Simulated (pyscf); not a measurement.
## Elimination: `[OH][Nb]([Cl])([Cl])([Cl])[Cl]` -> `[O]=[Nb]([Cl])([Cl])[Cl]` + `[ClH]`

Gas phase, singlet surface, charge 0. Bonds broken: O1–H7, Nb2–Cl3. Bonds formed: Cl3–H7. PySCF, gas phase, ωB97X-D3(BJ)/def2-SVP geometries.

Transition state (Å):

```xyz
7

O     -0.9127    -0.2184     1.2412
Nb    -0.1531    -0.2130    -0.3409
Cl    -2.5489    -1.3883    -0.4820
Cl    -0.9846     1.2761    -1.8347
Cl     0.6739    -2.1984    -1.0599
Cl     1.8128     0.8187     0.0875
H     -1.9158    -0.7929     0.8103
```

One imaginary mode, 1332i cm⁻¹; descent along it reached the two sides named.

| bond | change | reactant side (Å) | saddle | product side |
|---|---|---|---|---|
| O1–H7 | breaks | 0.967 | 1.234 | 2.523 |
| Nb2–Cl3 | breaks | 2.334 | 2.7 | 3.0 |
| Cl3–H7 | forms | 2.8 | 1.557 | 1.288 |

Electronic energies relative to the reactant's trigonal-bipyramidal minimum with OH axial (kcal/mol). The minimum reached from the saddle has OH equatorial and lies slightly lower at ωB97X-D3(BJ)/def2-TZVP, so barriers from it are slightly higher at that level. Products are taken as separate molecules:

```
level                   barrier  reaction energy  reverse barrier
----------------------  -------  ---------------  ---------------
ωB97X-D3(BJ)/def2-TZVP     18.1             +8.2              9.9
PBE/def2-TZVP              13.5             +5.1              8.4
r²SCAN/def2-TZVP           15.7             +8.5              7.3
B3LYP-D3(BJ)/def2-TZVP     17.7             +7.5             10.2
PBE0-D3(BJ)/def2-TZVP      16.5             +8.0              8.5
M06-2X/def2-TZVP           17.4             +6.1             11.4
ωB97M-D3(BJ)/def2-TZVP     17.4             +3.6             13.7
HF/def2-TZVP               27.7             -0.2             27.8
```

With ωB97M-D3(BJ)/def2-TZVP energies and thermal terms (ideal gas, 1 atm, RRHO with modes under 100 cm⁻¹ raised to 100, one conformer, R ln 2 for rigid chiral ones), in kcal/mol:

| T (K) | ΔH‡ | ΔG‡ | ΔH | ΔG |
|---|---|---|---|---|
| 298 | 13.8 | 13.8 | +1.3 | -8.9 |
| 600 | 13.1 | 14.2 | +0.5 | -18.9 |
| 900 | 12.7 | 14.8 | -0.3 | -28.4 |
| 1200 | 12.4 | 15.6 | -1.1 | -37.6 |

One saddle was located; it need not be the lowest between these sides. Elements past Kr carry the def2 core potentials, without spin-orbit coupling.
